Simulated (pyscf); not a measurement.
Two of the elementary routes open to `[CH3][SiH3]` + `[Cl]` [doublet] in the gas phase (doublet surface):
A. `[CH3][Cl]` + `[SiH3]` [doublet] (C–Si broken; C–Cl formed)
B. `[CH2][SiH3]` [doublet] + `[ClH]` (C–H broken; Cl–H formed)

Structures and frequencies: ωB97X-D3(BJ)/def2-SVP in PySCF.

Task: Rank the routes by free-energy barrier at 900 K, lowest first, for ωB97M-D3(BJ)/def2-TZVP energies (ideal gas, 1 atm, RRHO with modes under 100 cm⁻¹ raised to 100, one conformer, R ln 2 for chiral ones without a mode under 150 cm⁻¹).

Result: B (18.3 kcal/mol), A (42.9 kcal/mol)

Route B is the fastest of these, ahead of the next by 24.6 kcal/mol. The most stable products are those of B (ΔG = -12.1 kcal/mol), so kinetics and thermodynamics agree. At 298 K B is still the fastest. Only these routes are compared: abstraction of H from silicon, whose Si–H bond is weaker than C–H, is not among them. Each barrier is that of the saddle found, and lower ones may exist. Left out: orbital degeneracy and the spin-orbit lowering of Cl.
